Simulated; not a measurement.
Calculated with an electronic-structure code (gas phase, PBE0-D4/def2-TZVP geometries, no zero-point term in ΔE). CBS: MP2 limit from def2 TZ/QZ plus the TZ coupled-cluster correction, frozen cores. This one scheme is used for every species. DFT in def2-TZVPP. B3LYP here is the variant with VWN-RPA as its local correlation; programs differ in this. Each species was taken in one conformer, which may not be the lowest.

Consider the substitution at a C–O bond: `COC(O)(F)F` + NH₃ → `COC(N)(F)F` + H₂O.

```tsv
level	ΔE (kJ/mol)	difference from CCSD(T)/CBS
PBE-D4	3.2	4.0
r2SCAN-D4	5.9	6.7
PBE0-D4	3.6	4.4
B3LYP-D4	3.4	4.2
ωB97X-V	4.7	5.5
ωB97M-V	4.3	5.1
B2PLYP	4.0	4.8
PBE	4.6	5.4
r2SCAN	6.3	7.1
PBE0	4.9	5.7
B3LYP	5.7	6.5
HF/def2-TZVPP	10.1	10.9
MP2/def2-TZVPP	0.2	1.0
SCS-MP2/def2-TZVPP	1.7	2.5
CCSD/def2-TZVPP	3.0	3.8
CCSD(T)/def2-TZVPP	2.5	3.3
HF/def2-QZVPP	9.8	10.6
MP2/def2-QZVPP	-1.8	-1.0
SCS-MP2/def2-QZVPP	-0.2	0.6
HF/CBS(def2)	9.8	10.6
MP2/CBS(def2)	-3.2	-2.4
CCSD/CBS(def2)	-0.4	0.4
CCSD(T)/CBS	-0.8	0
```

Largest T1 diagnostic among the species: 0.011.

In def2-TZVPP, CCSD(T) changes the Hartree–Fock value by −7.6 kJ/mol (the triples alone add −0.4 kJ/mol) and MP2 changes it by −9.9 kJ/mol.

CCSD(T)/CBS has its own doubt, a few kJ/mol and more with outer-core shells, so smaller differences from it don't rank the levels.

Wall times of runs on species here (3 to 11 atoms): B97M-V/def2-TZVPP single point (3 runs), 0.55 to 9.5 s each; CCSD(T)/def2-TZVPP single point (4 runs), 0.3 s to 3.3 min each. They ran on 2 to 4 threads of various AMD EPYC, Arm Neoverse and Intel Xeon processors (where recorded). Some hosts were shared with other jobs. The program was a development build.
